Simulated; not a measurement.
Results of PBE (PAW) for fcc Au.

Run with plane-wave cutoff 500 eV, 14×18×1 k mesh (along the axes of the cell as run), Fermi–Dirac smearing 0.1 eV, scalar-relativistic PAW data made under PBE.

### Question
Predict the surface energy of the (110) face and work function of the (110) face.

### Answer

- surface energy of the (110) face = 0.92 J/m²
- work function of the (110) face = 4.99 eV

The slab of 12 atoms is relaxed and unreconstructed.

Spin–orbit coupling is not included; it can shift volumes and moduli of such heavy elements.

Computed values are for the static lattice.

Computing time: around 40 core-minutes (rough).
